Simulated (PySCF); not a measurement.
**CHS (thioformyl radical): ROCCSD(T)/STO-6G**

What is the vertical doublet–quartet gap of CHS (thioformyl radical) at ROCCSD(T)/STO-6G? 

The calculation is run with PySCF 2.14.0.

8 further runs of the same task are left out: 8 set aside as unsound or not needed.

## (1) Starting point

The species is CHS (3 atoms), meant as a doublet with charge 0. SMILES: `[CH]=S`. Geometry: relaxed at GFN2-xTB.

Bond lengths: C1–S2 1.564 Å, C1–H3 1.076 Å. Angles: S2–C1–H3 129.0°.

## (2) The energy at ROCCSD(T)/STO-6G

File calc.py:

```python
from pyscf import gto, cc

mol = gto.Mole()
mol.atom = [
    ('C', (-0.162530, 0.369280, -0.045900)),
    ('S', (1.131220, -0.233320, 0.594460)),
    ('H', (-0.968690, -0.135960, -0.548560)),
]
mol.spin = 1
mol.verbose = 4
mol.basis = 'sto-6g'
mol.charge = 0
mol.max_memory = 1860
mol.build()

mf = mol.ROHF()
mf.conv_tol = 1e-10
mf.kernel()
if not mf.converged:
    mf = mf.newton().run(mf.mo_coeff, mf.mo_occ)

mycc = cc.CCSD(mf, frozen=6)
mycc.kernel()
e_t = mycc.ccsd_t()
etot = mycc.e_tot + e_t
print(f'total energy: {etot:.8f} hartree')
```

Started as:

```console
$ OMP_NUM_THREADS=1 python calc.py
```

The log of the run:

```text
PySCF version 2.14.0

[INPUT] num. atoms = 3
[INPUT] num. electrons = 23
[INPUT] charge = 0
[INPUT] spin (= nelec alpha-beta = 2S) = 1
[INPUT] symmetry False subgroup None
[INPUT] Mole.unit = angstrom
[INPUT] Symbol           X                Y                Z      unit          X                Y                Z       unit  Magmom
[INPUT]  1 C     -0.162530000000   0.369280000000  -0.045900000000 AA   -0.307137187026   0.697838063279  -0.086738429118 Bohr   0.0
[INPUT]  2 S      1.131220000000  -0.233320000000   0.594460000000 AA    2.137695986630  -0.440910899384   1.123366592009 Bohr   0.0
[INPUT]  3 H     -0.968690000000  -0.135960000000  -0.548560000000 AA   -1.830558799605  -0.256927163896  -1.036628162891 Bohr   0.0

nuclear repulsion = 38.964786289071
number of shells = 9
number of NR pGTOs = 90
number of NR cGTOs = 15
basis = sto-6g
ecp = {}

******** <class 'pyscf.scf.rohf.ROHF'> ********
method = ROHF
initial guess = minao
damping factor = 0
level_shift factor = 0
DIIS = <class 'pyscf.scf.diis.CDIIS'>
diis_start_cycle = 1
diis_space = 8
diis_damp = 0
SCF conv_tol = 1e-10
SCF conv_tol_grad = None
SCF max_cycles = 50
direct_scf = True
direct_scf_tol = 1e-13
num. doubly occ = 11  num. singly occ = 1
Set gradient conv threshold to 1e-05
init E= -434.353075343052
  HOMO = -0.0249363128750123  LUMO = 0.0692492098372073  gap/eV = 2.56292
cycle= 1 E= -434.360661246521  delta_E= -0.00759  |g|= 0.297  |ddm|= 1.77
  HOMO = -0.0379810382433606  LUMO = 0.203672273216841  gap/eV = 6.57572
cycle= 2 E= -434.365736956224  delta_E= -0.00508  |g|= 0.295  |ddm|= 0.627
  HOMO = -0.00594162246708463  LUMO = 0.241241432322555  gap/eV = 6.72619
cycle= 3 E= -434.401295592543  delta_E= -0.0356  |g|= 0.0319  |ddm|= 0.33
  HOMO = -0.00798742330123992  LUMO = 0.239277144637653  gap/eV = 6.72841
cycle= 4 E= -434.402569936879  delta_E= -0.00127  |g|= 0.0245  |ddm|= 0.0832
  HOMO = -0.012666247264997  LUMO = 0.236632185622549  gap/eV = 6.78376
cycle= 5 E= -434.403535522959  delta_E= -0.000966  |g|= 0.0149  |ddm|= 0.0722
  HOMO = -0.015232609325936  LUMO = 0.234287014540126  gap/eV = 6.78977
cycle= 6 E= -434.404493623162  delta_E= -0.000958  |g|= 0.00753  |ddm|= 0.113
  HOMO = -0.0226397988613704  LUMO = 0.232049367819532  gap/eV = 6.93045
cycle= 7 E= -434.404713469477  delta_E= -0.00022  |g|= 0.00168  |ddm|= 0.0567
  HOMO = -0.0200485598319632  LUMO = 0.231939245530388  gap/eV = 6.85694
cycle= 8 E= -434.404730950213  delta_E= -1.75e-05  |g|= 0.000674  |ddm|= 0.0317
  HOMO = -0.0204918274965086  LUMO = 0.232095561224781  gap/eV = 6.87325
cycle= 9 E= -434.404732829742  delta_E= -1.88e-06  |g|= 0.000375  |ddm|= 0.0139
  HOMO = -0.020425205504263  LUMO = 0.232014864169893  gap/eV = 6.86924
cycle= 10 E= -434.404733876865  delta_E= -1.05e-06  |g|= 6.04e-05  |ddm|= 0.0061
  HOMO = -0.0204326556498233  LUMO = 0.232024303165292  gap/eV = 6.86970
cycle= 11 E= -434.404733902649  delta_E= -2.58e-08  |g|= 6.44e-06  |ddm|= 0.000835
  HOMO = -0.0204328936991739  LUMO = 0.232023345575312  gap/eV = 6.86968
cycle= 12 E= -434.404733902561  delta_E= 8.77e-11  |g|= 4.28e-06  |ddm|= 8.64e-05
  HOMO = -0.0204364881553821  LUMO = 0.232023026055553  gap/eV = 6.86977
Extra cycle  E= -434.404733902628  delta_E= -6.63e-11  |g|= 5.04e-06  |ddm|= 1.92e-05
converged SCF energy = -434.404733902628

WARN: RCCSD method does not support ROHF method. ROHF object is converted to UHF object and UCCSD method is called.

******** <class 'pyscf.cc.uccsd.UCCSD'> ********
CC2 = 0
CCSD nocc = (np.int64(6), np.int64(5)), nmo = (9, 9)
frozen orbitals 6
max_cycle = 50
direct = 0
conv_tol = 1e-07
conv_tol_normt = 1e-06
diis_space = 6
diis_start_cycle = 0
diis_start_energy_diff = 1e+09
Init t2, MP2 energy = -0.103617058884337
Init E_corr(UCCSD) = -0.104235355040125
cycle = 1  E_corr(UCCSD) = -0.108759037353914  dE = -0.00452368231  norm(t1,t2) = 0.104291
cycle = 2  E_corr(UCCSD) = -0.116241349269308  dE = -0.00748231192  norm(t1,t2) = 0.0379305
cycle = 3  E_corr(UCCSD) = -0.11878857914252  dE = -0.00254722987  norm(t1,t2) = 0.0237244
cycle = 4  E_corr(UCCSD) = -0.121178641923427  dE = -0.00239006278  norm(t1,t2) = 0.0104684
cycle = 5  E_corr(UCCSD) = -0.121102852109586  dE = 7.57898138e-05  norm(t1,t2) = 0.00415116
cycle = 6  E_corr(UCCSD) = -0.121265651476034  dE = -0.000162799366  norm(t1,t2) = 0.00199787
cycle = 7  E_corr(UCCSD) = -0.121218658199707  dE = 4.69932763e-05  norm(t1,t2) = 0.00105973
cycle = 8  E_corr(UCCSD) = -0.121268590690388  dE = -4.99324907e-05  norm(t1,t2) = 0.000561434
cycle = 9  E_corr(UCCSD) = -0.121264612415272  dE = 3.97827512e-06  norm(t1,t2) = 0.000216245
cycle = 10  E_corr(UCCSD) = -0.121268971280297  dE = -4.35886503e-06  norm(t1,t2) = 6.69872e-05
cycle = 11  E_corr(UCCSD) = -0.121267568541438  dE = 1.40273886e-06  norm(t1,t2) = 2.53905e-05
cycle = 12  E_corr(UCCSD) = -0.121268240436146  dE = -6.71894708e-07  norm(t1,t2) = 8.71081e-06
cycle = 13  E_corr(UCCSD) = -0.121268312332284  dE = -7.18961382e-08  norm(t1,t2) = 4.03729e-06
cycle = 14  E_corr(UCCSD) = -0.121268363126283  dE = -5.07939988e-08  norm(t1,t2) = 1.99569e-06
cycle = 15  E_corr(UCCSD) = -0.121268312620645  dE = 5.0505638e-08  norm(t1,t2) = 9.22437e-07
UCCSD converged
E(UCCSD) = -434.5260022152482  E_corr = -0.1212683126206446
UCCSD(T) correction = -0.00324043417597211
total energy: -434.52924265 hartree
```

Run time: 0.96 s. Hardware: 1 thread of Arm Neoverse V1, shared host; peak memory 0.12 GiB.

## (3) The quartet

File input.py:

```python
from pyscf import gto, cc

molecule = gto.M(
    atom=[
    ('C', (-0.162530, 0.369280, -0.045900)),
    ('S', (1.131220, -0.233320, 0.594460)),
    ('H', (-0.968690, -0.135960, -0.548560)),
],
    verbose=4,
    basis='sto-6g',
    max_memory=1860,
    spin=3,
)

mf = molecule.ROHF()
mf.conv_tol = 1e-10
mf.kernel()
if not mf.converged:
    mf = mf.newton().run(mf.mo_coeff, mf.mo_occ)

mycc = cc.CCSD(mf, frozen=6)
mycc.kernel()
e_t = mycc.ccsd_t()
e_tot = mycc.e_tot + e_t
print(f'total energy: {e_tot:.8f} hartree')
```

Started as:

```console
$ OMP_NUM_THREADS=1 python input.py
```

The log of the run:

```text
PySCF version 2.14.0

[INPUT] num. atoms = 3
[INPUT] num. electrons = 23
[INPUT] charge = 0
[INPUT] spin (= nelec alpha-beta = 2S) = 3
[INPUT] symmetry False subgroup None
[INPUT] Mole.unit = angstrom
[INPUT] Symbol           X                Y                Z      unit          X                Y                Z       unit  Magmom
[INPUT]  1 C     -0.162530000000   0.369280000000  -0.045900000000 AA   -0.307137187026   0.697838063279  -0.086738429118 Bohr   0.0
[INPUT]  2 S      1.131220000000  -0.233320000000   0.594460000000 AA    2.137695986630  -0.440910899384   1.123366592009 Bohr   0.0
[INPUT]  3 H     -0.968690000000  -0.135960000000  -0.548560000000 AA   -1.830558799605  -0.256927163896  -1.036628162891 Bohr   0.0

nuclear repulsion = 38.964786289071
number of shells = 9
number of NR pGTOs = 90
number of NR cGTOs = 15
basis = sto-6g
ecp = {}

******** <class 'pyscf.scf.rohf.ROHF'> ********
method = ROHF
initial guess = minao
damping factor = 0
level_shift factor = 0
DIIS = <class 'pyscf.scf.diis.CDIIS'>
diis_start_cycle = 1
diis_space = 8
diis_damp = 0
SCF conv_tol = 1e-10
SCF conv_tol_grad = None
SCF max_cycles = 50
direct_scf = True
direct_scf_tol = 1e-13
num. doubly occ = 10  num. singly occ = 3
Set gradient conv threshold to 1e-05
init E= -434.353075343052
  HOMO = 0.0692492098372073  LUMO = 0.491767148815138  gap/eV = 11.49730
cycle= 1 E= -434.310807432086  delta_E= 0.0423  |g|= 0.146  |ddm|= 2.02
  HOMO = 0.0761453410641502  LUMO = 0.639412395719965  gap/eV = 15.32728
cycle= 2 E= -434.343658529256  delta_E= -0.0329  |g|= 0.0531  |ddm|= 0.365
  HOMO = 0.0546809712101991  LUMO = 0.635522547382669  gap/eV = 15.80550
cycle= 3 E= -434.346720648529  delta_E= -0.00306  |g|= 0.0149  |ddm|= 0.112
  HOMO = 0.0611664910671896  LUMO = 0.64075795835201  gap/eV = 15.77149
cycle= 4 E= -434.347211488386  delta_E= -0.000491  |g|= 0.00619  |ddm|= 0.0549
  HOMO = 0.0579508447207183  LUMO = 0.639781531047668  gap/eV = 15.83242
cycle= 5 E= -434.347276271109  delta_E= -6.48e-05  |g|= 0.0012  |ddm|= 0.0225
  HOMO = 0.0580281952452318  LUMO = 0.639603418369446  gap/eV = 15.82547
cycle= 6 E= -434.34728197975  delta_E= -5.71e-06  |g|= 0.00039  |ddm|= 0.00719
  HOMO = 0.0580582719627236  LUMO = 0.639583988186681  gap/eV = 15.82412
cycle= 7 E= -434.347282537621  delta_E= -5.58e-07  |g|= 8.47e-05  |ddm|= 0.00257
  HOMO = 0.0580705333770807  LUMO = 0.639588131624997  gap/eV = 15.82390
cycle= 8 E= -434.347282554191  delta_E= -1.66e-08  |g|= 2.16e-05  |ddm|= 0.000371
  HOMO = 0.0580739357715214  LUMO = 0.639589500363187  gap/eV = 15.82384
cycle= 9 E= -434.347282555341  delta_E= -1.15e-09  |g|= 2.73e-06  |ddm|= 0.000124
  HOMO = 0.0580745871080319  LUMO = 0.639589833471181  gap/eV = 15.82384
cycle= 10 E= -434.347282555348  delta_E= -6.93e-12  |g|= 3.9e-07  |ddm|= 7.25e-06
  HOMO = 0.0580747703101155  LUMO = 0.63958990821476  gap/eV = 15.82383
Extra cycle  E= -434.347282555348  delta_E=    0  |g|= 1.1e-07  |ddm|= 8.24e-07
converged SCF energy = -434.347282555348

WARN: RCCSD method does not support ROHF method. ROHF object is converted to UHF object and UCCSD method is called.

******** <class 'pyscf.cc.uccsd.UCCSD'> ********
CC2 = 0
CCSD nocc = (np.int64(7), np.int64(4)), nmo = (9, 9)
frozen orbitals 6
max_cycle = 50
direct = 0
conv_tol = 1e-07
conv_tol_normt = 1e-06
diis_space = 6
diis_start_cycle = 0
diis_start_energy_diff = 1e+09
Init t2, MP2 energy = -0.0318998817513628
Init E_corr(UCCSD) = -0.033415725340803
cycle = 1  E_corr(UCCSD) = -0.0429922035496438  dE = -0.00957647821  norm(t1,t2) = 0.0444412
cycle = 2  E_corr(UCCSD) = -0.0464981394893277  dE = -0.00350593594  norm(t1,t2) = 0.0210879
cycle = 3  E_corr(UCCSD) = -0.0493546422027647  dE = -0.00285650271  norm(t1,t2) = 0.0111393
cycle = 4  E_corr(UCCSD) = -0.0492933305074516  dE = 6.13116953e-05  norm(t1,t2) = 0.00248482
cycle = 5  E_corr(UCCSD) = -0.0493410290747295  dE = -4.76985673e-05  norm(t1,t2) = 0.000667283
cycle = 6  E_corr(UCCSD) = -0.0493310950919529  dE = 9.93398278e-06  norm(t1,t2) = 0.000242666
cycle = 7  E_corr(UCCSD) = -0.0493343174734911  dE = -3.22238154e-06  norm(t1,t2) = 0.000121288
cycle = 8  E_corr(UCCSD) = -0.0493357064563419  dE = -1.38898285e-06  norm(t1,t2) = 5.84434e-05
cycle = 9  E_corr(UCCSD) = -0.0493362124108118  dE = -5.0595447e-07  norm(t1,t2) = 2.54608e-05
cycle = 10  E_corr(UCCSD) = -0.049335279294174  dE = 9.33116638e-07  norm(t1,t2) = 8.66591e-06
cycle = 11  E_corr(UCCSD) = -0.049335208061212  dE = 7.1232962e-08  norm(t1,t2) = 2.50529e-06
cycle = 12  E_corr(UCCSD) = -0.0493352680480644  dE = -5.99868525e-08  norm(t1,t2) = 1.13282e-06
cycle = 13  E_corr(UCCSD) = -0.0493353011965911  dE = -3.31485266e-08  norm(t1,t2) = 4.96522e-07
UCCSD converged
E(UCCSD) = -434.3966178565441  E_corr = -0.04933530119659105
UCCSD(T) correction = -0.0003793308852072
total energy: -434.39699719 hartree
```

It took 0.91 s on 1 thread of Arm Neoverse V1, shared host; peak memory 0.12 GiB.

## (4) What came out

At ROCCSD(T)/STO-6G, 6 core orbitals frozen:

| quantity | value |
| --- | --- |
| doublet: total energy | -434.52924 Eh |
| doublet: dipole moment (Hartree–Fock density) | 0.82 D |
| doublet: correlation energy (6 core orbitals frozen) | -124.5 mEh |
| doublet: (T) correction | -3.24 mEh |
| doublet: ⟨S²⟩ of the reference determinant | 0.750 |
| doublet: T1 diagnostic | 0.032 |
| quartet: total energy | -434.39700 Eh |
| quartet: dipole moment (Hartree–Fock density) | 0.11 D |
| quartet: correlation energy (6 core orbitals frozen) | -49.7 mEh |
| quartet: (T) correction | -0.38 mEh |
| quartet: ⟨S²⟩ of the reference determinant | 3.750 |
| quartet: T1 diagnostic | 0.016 |
| vertical energy of the quartet above the doublet | 3.599 eV |

**Reading.** At this shape the quartet lies 3.60 eV (83 kcal/mol) above the doublet. In a minimal basis such a difference can be off by several eV, whatever the method. The triples (doublet) make up 2.6 % of the correlation energy. The triples (quartet) make up 0.8 % of the correlation energy.
